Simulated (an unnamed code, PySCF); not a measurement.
Gas-phase reaction in SMILES: CCCCl [1-chloropropane] + 3 [H][H] (H2) → 3 C (CH4) + Cl (HCl)
Structures are relaxed separately at B3LYP-D3(BJ)/def2-TZVP in the unnamed code, one conformer each, not searched for the lowest.

Quantity: energy of full hydrogenation (enthalpy at 298 K, with B3LYP-D3(BJ) rigid-rotor harmonic-oscillator terms from PySCF), in kcal/mol. Cores are frozen in the correlated levels unless marked. Spin-orbit coupling is left out. No relativistic terms. Basis-set limits of correlation are two-point, X^-3; Hartree-Fock from the larger set. [CCSD(T)-MP2]/basis is that difference in the basis named.

From measured enthalpies of formation at 298 K: -44.0 kcal/mol (CCCCl -31.5, G2/97 table; [H][H] (H2) 0.0, ATcT 1.112; C (CH4) -17.8, ATcT 1.112; Cl (HCl) -22.0, ATcT 1.112). It holds spin-orbit effects, and any other conformers, which the calculations lack, and core correlation, which the frozen-core levels lack. This is an older compilation, not checked against later work.

```
level                                                                 program  energy of full hydrogenation (kcal/mol)  error against measurement
-------------------------------------------------------------  --------------  ---------------------------------------  -------------------------
HF/6-31G*                                                             unnamed                                    -53.2                       -9.2
HF/cc-pV(Q+d)Z                                                        unnamed                                    -54.5                      -10.5
BLYP-D4/def2-TZVPD                                            unnamed + dftd4                                    -41.8                        2.2
revPBE-D3(BJ)/def2-TZVPD                                      unnamed + dftd3                                    -39.7                        4.3
B3LYP-D3(BJ)/def2-TZVPD                                       unnamed + dftd3                                    -44.2                       -0.2
PBE0-D3(BJ)/def2-TZVP                                         unnamed + dftd3                                    -43.5                        0.5
PBE0-D4/def2-TZVPD                                            unnamed + dftd4                                    -43.8                        0.2
r2SCAN0-D4/def2-TZVPD                                         unnamed + dftd4                                    -44.8                       -0.8
r2SCAN0/def2-TZVPD                                                    unnamed                                    -45.6                       -1.6
LC-wPBE-D3(BJ)/def2-TZVPD                                     unnamed + dftd3                                    -44.4                       -0.4
wB97X/def2-TZVPD                                                      unnamed                                    -46.7                       -2.7
B2GP-PLYP/def2-TZVPD                                                  unnamed                                    -44.9                       -0.9
B2PLYP-D4/def2-TZVPD                                          unnamed + dftd4                                    -43.7                        0.3
MP2/cc-pV(D+d)Z                                                       unnamed                                    -43.1                        0.9
MP2/cc-pV(T+d)Z                                                       unnamed                                    -43.1                        0.9
RI-MP2/CBS(cc-pV(T+d)Z,cc-pV(Q+d)Z)                                   unnamed                                    -41.7                        2.3
SCS-MP2/STO-3G                                                        unnamed                                    -28.2                       15.8
SCS-MP2/aug-cc-pV(D+d)Z                                               unnamed                                    -43.8                        0.2
CCSD(T)/aug-cc-pV(D+d)Z                                               unnamed                                    -44.4                       -0.4
RI-MP2/CBS(cc-pV(T+d)Z,cc-pV(Q+d)Z)+[CCSD(T)-MP2]/cc-pV(D+d)Z         unnamed                                    -43.8                        0.2
RI-MP2/CBS(cc-pV(T+d)Z,cc-pV(Q+d)Z)+[CCSD(T)-MP2]/cc-pV(T+d)Z         unnamed                                    -43.8                        0.2
```
